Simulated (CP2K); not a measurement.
# GFN1-xTB run of Si2NH6 (SMILES [SiH2]N[SiH3])

What is the vertical ionisation energy of Si2NH6 at GFN1-xTB? 

The results are computed with CP2K 2026.2.

4 further runs of the same task are left out: 1 that didn't finish, 3 set aside as unsound or not needed. Runs told in other sessions of the task aren't counted.

**1. The molecule**

The species is Si2NH6 (9 atoms), meant as a doublet with charge 0. As SMILES, `[SiH2]N[SiH3]`. Geometry: relaxed at PBE0-D4/def2-TZVP. This is one conformer, not always the lowest.

Bond lengths: Si1–N2 1.730 Å, N2–Si3 1.731 Å, Si1–H4 1.491 Å, Si1–H5 1.494 Å, N2–H6 1.011 Å, Si3–H7 1.488 Å, Si3–H8 1.483 Å, Si3–H9 1.488 Å. Some angles: Si1–N2–Si3 128.1°, Si1–N2–H6 115.1°, Si3–N2–H6 116.2°, N2–Si1–H4 107.7°, N2–Si1–H5 108.7°, N2–Si3–H7 111.1°, N2–Si3–H8 107.0°, N2–Si3–H9 112.0°, H4–Si1–H5 110.7°, H7–Si3–H8 109.8°.

**2. The energy at GFN1-xTB**

Input file molecule.xyz:

```xyz
9

Si    -1.200900     0.925300    -0.948400
N      0.196900     0.625800     0.025200
Si     0.611700    -0.820500     0.880200
H     -1.616500    -0.372000    -1.554500
H     -0.842900     1.913400    -2.010900
H      0.764100     1.439300     0.222200
H      1.982600    -1.276500     0.525400
H     -0.378200    -1.853400     0.488500
H      0.571600    -0.627700     2.355400
```

Input file run.inp:

```
&GLOBAL
   PROJECT run
   RUN_TYPE ENERGY
   PRINT_LEVEL MEDIUM
&END
&FORCE_EVAL
   METHOD Quickstep
   &DFT
      MULTIPLICITY 2
      UKS T
      ! Quickstep
      &QS
         METHOD XTB
         EPS_DEFAULT 1.0E-10
         &XTB
            GFN_TYPE 1
            CHECK_ATOMIC_CHARGES F
         &END
      &END
      ! no periodic images
      &POISSON
         PERIODIC NONE
         POISSON_SOLVER ANALYTIC
      &END
      ! SCF settings
      &SCF
         SCF_GUESS ATOMIC
         EPS_SCF 1.0E-06
         MAX_SCF 100
         ADDED_MOS 4
         &DIAGONALIZATION
            ALGORITHM STANDARD
         &END
         &MIXING
            METHOD BROYDEN_MIXING
            ALPHA 0.2
            NBUFFER 8
         &END
      &END
      &PRINT
         &MOMENTS
            PERIODIC F
            REFERENCE COM
            MAX_MOMENT 1
         &END
         &MO ON
            ENERGIES T
            OCCUPATION_NUMBERS T
            NDIGITS 6
            &EACH
               QS_SCF 0
            &END
            ADD_LAST NUMERIC
         &END
         &HIRSHFELD OFF
         &END
      &END
   &END
   &SUBSYS
      ! box in angstrom
      &CELL
         ABC 19.6 19.8 20.4
         PERIODIC NONE
      &END
      &TOPOLOGY
         COORD_FILE_NAME molecule.xyz
         COORD_FILE_FORMAT XYZ
         &CENTER_COORDINATES
         &END
      &END
   &END
&END
```

Run with:

```bash
$ OMP_NUM_THREADS=1 cp2k.psmp -i run.inp > run.out 2>&1
```

Output:

```text
CP2K| version string:                                       CP2K version 2026.2
[...]
 GLOBAL| Method name                                                        CP2K
[...]
 GLOBAL| Run type                                                         ENERGY
[...]
                             - Atoms:                                          9
[...]
                             - Spherical basis functions:                     34
[...]
 Number of electrons:                                                         10
[...]
     1 NoMix/Diag. 0.20E+00    0.0     0.31865393       -10.0645836418 -1.01E+01
[...]
    52 Broy./Diag. 0.20E+00    0.0     0.00000075       -10.1263311151 -5.37E-08
  *** SCF run converged in    52 steps ***
[...]
 TB_DIPOLE| Moment [Debye]          0.02866337       0.84436886       0.39664513
 TB_DIPOLE| Derivative [a.u.]       0.00000000       0.00000000       0.00000000
[...]
 ENERGY| Total FORCE_EVAL ( QS ) energy [hartree]            -10.126331115060013
[...]
```

It took 0.88 s on 1 thread of AMD EPYC 9R45 (Zen 5), shared host; peak memory 0.24 GiB.

**3. The singlet cation at the same level**

molecule.xyz is that of step 2.

Input file job.inp:

```
&global
 project job
 run_type ENERGY
 print_level MEDIUM
&end global

&force_eval
 method Quickstep
 &dft
  charge 1
  &qs
   method XTB
   eps_default 1.0E-10
   &xtb
    gfn_type 1
    check_atomic_charges F
   &end xtb
  &end qs
  ! no periodic images
  &poisson
   periodic NONE
   poisson_solver ANALYTIC
  &end poisson
  &scf
   scf_guess ATOMIC
   eps_scf 1.0E-06
   max_scf 100
   added_mos 4
   &diagonalization
    algorithm STANDARD
   &end diagonalization
   &mixing
    method BROYDEN_MIXING
    alpha 0.2
    nbuffer 8
   &end mixing
  &end scf
  &print
   &moments
    periodic F
    reference COM
    max_moment 1
   &end moments
   &mo ON
    energies T
    occupation_numbers T
    ndigits 6
    &each
     qs_scf 0
    &end each
    add_last NUMERIC
   &end mo
   &hirshfeld OFF
   &end hirshfeld
  &end print
 &end dft
 &subsys
  ! box in angstrom
  &cell
   abc 19.6 19.8 20.4
   periodic NONE
  &end cell
  &topology
   coord_file_name molecule.xyz
   coord_file_format XYZ
   &center_coordinates
   &end center_coordinates
  &end topology
 &end subsys
&end force_eval
```

Run with:

```bash
$ OMP_NUM_THREADS=1 cp2k.psmp -i job.inp -o job.out
```

Output:

```text
CP2K| version string:                                       CP2K version 2026.2
[...]
 GLOBAL| Method name                                                        CP2K
[...]
 GLOBAL| Run type                                                         ENERGY
[...]
                             - Atoms:                                          9
[...]
                             - Spherical basis functions:                     34
[...]
 Number of electrons:                                                         18
[...]
     1 NoMix/Diag. 0.20E+00    0.0     1.35201502        -9.5522983018 -9.55E+00
[...]
    79 Broy./Diag. 0.20E+00    0.0     0.00000023        -9.7074689196 -3.10E-06
  *** SCF run converged in    79 steps ***
[...]
 TB_DIPOLE| Moment [Debye]         -2.04106642       2.49599577      -2.48981916
 TB_DIPOLE| Derivative [a.u.]       0.00000000       0.00000000       0.00000000
[...]
 ENERGY| Total FORCE_EVAL ( QS ) energy [hartree]             -9.707468919635962
[...]
```

Run time: 0.86 s. Hardware: 1 thread of AMD EPYC 9R45 (Zen 5), shared host; peak memory 0.24 GiB.

**4. Summary of results**

Level: GFN1-xTB.

| quantity | value |
| --- | --- |
| doublet Si2NH6: total energy | -10.12633 Eh |
| doublet Si2NH6: dipole moment (from atomic charges alone) | 0.93 D |
| doublet Si2NH6: HOMO energy (highest over α and β) | -8.42 eV |
| doublet Si2NH6: LUMO energy (lowest over α and β) | -8.42 eV |
| doublet Si2NH6: dispersion energy | -7.52 kJ/mol |
| singlet cation: total energy | -9.70747 Eh |
| singlet cation: HOMO energy | -16.50 eV |
| singlet cation: LUMO energy | -14.47 eV |
| singlet cation: HOMO–LUMO gap | 2.03 eV |
| singlet cation: dispersion energy | -7.52 kJ/mol |
| vertical ionisation energy (to the singlet cation) | 11.398 eV |

**Reading.** Removing an electron at fixed nuclei costs 11.40 eV (1100 kJ/mol). Only the singlet of the ionised species was computed; a triplet could lie lower. No empirical shift is applied, and without it xTB methods put this difference several eV too high. The dipole (doublet Si2NH6) comes from point charges on the atoms alone, without atomic dipoles, so it is partial. HOMO and LUMO (doublet Si2NH6) coincide because both belong to a partly filled level; that is no closing of a gap.
